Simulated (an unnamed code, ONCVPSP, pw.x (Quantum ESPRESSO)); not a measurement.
**curium (Cm): does the ONCV potential hold in the solid?**

curium, optimised norm-conserving Vanderbilt (ONCV), made with ONCVPSP 4.0.1.1 (patched build) (PBEsol, scalar-relativistic). Core [Xe] 4f14 5d10, reference 5f7 6s2 6p6 6d1.5 7s1.5. Waves: 6s+7s: rc 2.25 bohr, ncon 3, nbas 6, qcut 6.3 1/bohr, 2 projectors; 6p: rc 2.85 bohr, ncon 5, nbas 9, qcut 5.6 1/bohr, 2 projectors, debl 2.9 Ha; 6d: rc 3.30 bohr, ncon 4, nbas 9, qcut 4.8 1/bohr, 1 projector; 5f: rc 1.70 bohr, ncon 3, nbas 7, qcut 8.7 1/bohr, 2 projectors, debl 3.7 Ha. Local part: polynomial inside 1.65 bohr (lpopt 5, dvloc0 2 Ha). Core correction: Teter function, fcfact 4.5, rcfact 1.75.

Atomic tests: cutoffs needed: 34 Ha and 39 Ha (the cutoffs (Ha) at which the residual kinetic energy of the hardest occupied pseudo-wave falls to 1 and 0.1 mHa per electron); ghost test: no bound ghost flagged; GHOST(+) flagged for s at 110.5 eV; largest excitation error: -146 meV (all-electron minus pseudo) for 5f7 6s1 6p6 6d1 7s2, out of 4 test configurations.

Crystal test: bcc Cm in pw.x 7.5, no spin, 12³ k-points, Fermi–Dirac smearing 0.01 Ry, cutoffs 90/360 Ry. The reference is all-electron LAPW (unnamed code) with the same functional, mesh and smearing; V0 and B0 come from Birch–Murnaghan fits to the pressures at five volumes. Errors are pseudo minus all-electron; Δ is the rms difference of the E(V) curves that follow from these fits, minima aligned, over ±6 % about the mean V0. Mesh and smearing are coarse, so the numbers serve the comparison and aren't converged zero-temperature values; the lattice is a test structure that the element need not adopt. Spin polarisation and strong correlation are left out, which matters for this element.

```csv
V (Å³/atom),P all-electron (GPa),P pseudo (GPa)
28.474,-16.74,-17.14
29.224,-16.23,-16.62
29.973,-15.73,-16.11
30.722,-15.25,-15.61
31.472,-14.78,-15.13
```

The all-electron pressure does not pass through zero within these volumes, so pressures are compared.

Pseudopotential: mean pressure error (GPa): -0.38.

Task: At the middle volume, how do free energy and pressure move when the wave cutoff is lowered (ecutrho kept at four times it)?

Result:

```csv
cutoff (Ry),shift of F (meV/atom),shift of P (GPa)
40,+34004.5,-533.99
54,+4643.0,-163.90
72,+33.9,-3.51
```

The run at the middle volume (72 k-points, 8 iterations) took about 27 s on one core of a shared host (Intel(R) Xeon(R) 6975P-C, 192 threads, 756 GiB, load 84).
